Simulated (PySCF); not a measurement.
**H2SO4 (sulfuric acid) at 5 levels**

Wanted: a comparison of 5 runs (HF/STO-3G, HF/def2-SVP, B3LYP/6-31G*, PBE0/def2-SVP, PBE/def2-TZVP) of H2SO4 (sulfuric acid). Input form: a Python script.

The results are computed with PySCF 2.14.0.

## 1. The structure to begin with

H2SO4: 7 atoms, total charge 0, spin state singlet. As SMILES, `O=S(=O)(O)O`. The shape is that of a PBE0-D4/def2-TZVP optimisation. This is one conformer, not always the lowest.

Bond lengths: O1–S2 1.409 Å, S2–O3 1.426 Å, S2–O4 1.579 Å, S2–O5 1.580 Å, O4–H6 0.966 Å, O5–H7 0.966 Å. Angles: O1–S2–O3 123.8°, O1–S2–O4 106.4°, O1–S2–O5 106.5°, O3–S2–O4 108.0°, O3–S2–O5 107.9°, O4–S2–O5 102.2°, S2–O4–H6 108.8°, S2–O5–H7 108.8°.

## 2. Energy and gradient at HF/STO-3G (run 1)

start.xyz reads:

```xyz
7
H2O4S
O      0.378560    -1.582120     0.852810
S     -0.025180    -0.469810     0.088090
O     -0.941220    -0.546190    -1.001730
O     -0.574200     0.600630     1.111480
O      1.296500     0.218440    -0.436390
H     -1.246070     1.137720     0.671090
H      1.111610     0.641340    -1.285360
```

calc.py reads:

```python
import pyscf.grad
from pyscf import gto, scf

mol = gto.M(
    atom='start.xyz',
    verbose=4,
    spin=0,
    basis='sto-3g',
    max_memory=1860,
)

hf = scf.RHF(mol)
hf.conv_tol = 1e-10
hf.kernel()
if not hf.converged:
    hf = hf.newton().run(hf.mo_coeff, hf.mo_occ)

e_tot = hf.e_tot
print(f'total energy: {e_tot:.8f} hartree')
grad = hf.Gradients().kernel()
hf.analyze()
```

Launch:

```console
$ OMP_NUM_THREADS=1 python calc.py
```

Output:

```text
PySCF version 2.14.0

[... 80 lines left out ...]
Nuclear Repulsion Energy =             290.883803858233819
[... 8 lines left out ...]
MO #3   energy= -20.3035909140835  occ= 2
[... 6 lines left out ...]
MO #10  energy= -1.51964602476948  occ= 2
[... 6 lines left out ...]
MO #17  energy= -0.611226791441938 occ= 2
[... 6 lines left out ...]
MO #24  energy= -0.339023226191249 occ= 2
[... 6 lines left out ...]
MO #31  energy= 0.728569433524047  occ= 0
[... 41 lines left out ...]
Dipole moment(X, Y, Z, Debye): -0.55308,  3.19347, -1.48227
```

It took 3.3 s on 1 thread of Intel Xeon at 2.70GHz, shared host; peak memory 0.12 GiB.

## 3. Energy and forces at HF/def2-SVP (run 2)

job.py reads:

```python
import pyscf.grad
from pyscf import gto, scf

mol = gto.M(
    atom='''
O      0.715375    -2.989773     1.611577
S     -0.047583    -0.887812     0.166466
O     -1.778648    -1.032150    -1.892995
O     -1.085081     1.135026     2.100393
O      2.450030     0.412792    -0.824658
H     -2.354731     2.149979     1.268176
H      2.100638     1.211957    -2.428978
''',
    charge=0,
    basis='def2-svp',
    max_memory=1860,
    verbose=4,
    unit='bohr',
)

mf = scf.RHF(mol)
mf.conv_tol = 1e-10
mf.kernel()
if not mf.converged:
    mf = mf.newton().run(mf.mo_coeff, mf.mo_occ)

energy = mf.e_tot
print(f'total energy: {energy:.8f} hartree')
grad = mf.Gradients().kernel()
mf.analyze()
```

Launch:

```console
$ OMP_NUM_THREADS=1 python job.py
```

Output:

```text
PySCF version 2.14.0

[... 90 lines left out ...]
MO #4   energy= -20.5847231559167  occ= 2
[... 15 lines left out ...]
MO #20  energy= -0.637333862931363 occ= 2
[... 15 lines left out ...]
MO #36  energy= 0.822449745135499  occ= 0
[... 15 lines left out ...]
MO #52  energy= 1.47572971088112   occ= 0
[... 15 lines left out ...]
MO #68  energy= 2.94341795185609   occ= 0
[... 15 lines left out ...]
MO #84  energy= 4.03397870309347   occ= 0
[... 94 lines left out ...]
Dipole moment(X, Y, Z, Debye): -0.61278,  4.00180, -1.75918
```

Run time: 7.5 s. Hardware: 1 thread of Intel Xeon at 2.70GHz, shared host; peak memory 0.17 GiB.

Runs 3 to 4 aren't shown in full; the table further down has their settings and results.

## 4. Energy and forces at PBE/def2-TZVP (run 5)

run.py reads:

```python
# O=S(=O)(O)O
import pyscf.grad
from pyscf import gto, dft

mol = gto.M(
    atom=[
    ('O', (0.378560, -1.582120, 0.852810)),
    ('S', (-0.025180, -0.469810, 0.088090)),
    ('O', (-0.941220, -0.546190, -1.001730)),
    ('O', (-0.574200, 0.600630, 1.111480)),
    ('O', (1.296500, 0.218440, -0.436390)),
    ('H', (-1.246070, 1.137720, 0.671090)),
    ('H', (1.111610, 0.641340, -1.285360)),
],
    basis='def2-tzvp',
    max_memory=1860,
    verbose=4,
)

myscf = dft.RKS(mol, xc='pbe')
myscf.conv_tol = 1e-10
myscf.grids.level = 5
myscf.kernel()
if not myscf.converged:
    myscf = myscf.newton().run(myscf.mo_coeff, myscf.mo_occ)

energy = myscf.e_tot
print('Final energy', energy)
grad = myscf.Gradients().kernel()
myscf.analyze()
```

Launch:

```console
$ OMP_NUM_THREADS=1 python run.py
```

Output:

```text
PySCF version 2.14.0

[... 124 lines left out ...]
MO #18  energy= -0.43884141474649  occ= 2
[... 30 lines left out ...]
MO #49  energy= 0.522281127435567  occ= 0
[... 30 lines left out ...]
MO #80  energy= 1.86241066100844   occ= 0
[... 30 lines left out ...]
MO #111 energy= 3.0356419545509    occ= 0
[... 30 lines left out ...]
MO #142 energy= 5.62062284319988   occ= 0
[... 30 lines left out ...]
MO #173 energy= 43.2244958005076   occ= 0
[... 183 lines left out ...]
Dipole moment(X, Y, Z, Debye): -0.47666,  3.54431, -1.47708
```

It took 2 min on 1 thread of Intel Xeon at 2.70GHz, shared host; peak memory 2.3 GiB.

## 5. All runs side by side

```
run                               level  integration grid  energy (Eh)  dipole moment (D)  HOMO energy (eV)  LUMO energy (eV)  wall time
  1                           HF/STO-3G                 –  -689.230977               3.56             -8.78             10.38      3.3 s
  2                         HF/def2-SVP                 –  -697.678910               4.41            -13.90              3.68      7.5 s
  3  B3LYP/6-31G* (spherical functions)                 5  -700.187287               4.13             -9.04              0.36       34 s
  4                       PBE0/def2-SVP                 5  -699.405164               4.02             -9.42              0.53       38 s
  5                       PBE/def2-TZVP                 5  -699.967602               3.87             -7.95             -0.98      2 min
```

## 6. What came out

```
                       quantity          value
            run 5: total energy  -699.96760 Eh
           run 5: dipole moment         3.87 D
             run 5: HOMO energy       -7.95 eV
             run 5: LUMO energy       -0.98 eV
           run 5: HOMO–LUMO gap        6.97 eV
run 5: largest force on an atom     1.446 eV/Å
```

The dipole moment (its size) runs from 3.56 D (HF/STO-3G) to 4.41 D (HF/def2-SVP). The HOMO–LUMO gap runs from 6.97 eV (PBE/def2-TZVP) to 19.16 eV (HF/STO-3G). The two ends differ in method and basis. Totals of different functionals can't be ranked against each other. In run 1 the basis is minimal, so the values are rough. All runs together took 3.3 min, the longest 2 min.
